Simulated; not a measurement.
Input:
A basis named .json is the Basis Set Exchange file of that set.

Input:
```yaml
crystal:
  periodic: [false, false, false]
  atoms:
    - {symbol: C, position_ang: [0.04738605, -0.73399474, -0.76077700]}
    - {symbol: S, position_ang: [-0.05175946, -0.05642156, 0.82248580]}
    - {symbol: C, position_ang: [-0.02223317, 0.71256593, -0.86933753]}
    - {symbol: H, position_ang: [0.77601324, -1.44171845, -1.12765131]}
    - {symbol: H, position_ang: [0.86305124, 1.29896650, -1.09971049]}
    - {symbol: H, position_ang: [-0.96183053, 1.17406972, -1.15172393]}
basis:
  gaussian:
    orbitals: aug-cc-pV_D+d_Z.json
magnetization: {spin_polarized: true, initial_magnetization: 1}
correlation: {method: ccsd_t, electrons: outside_noble_gas}
output: {forces: true}
```

Problem. Predict the final energy.

Solution. -475.40115 Eh (CCSD(T)/aug-cc-pV(D+d)Z). The basis has 105 functions.

It need not be the lowest isomer of its formula.
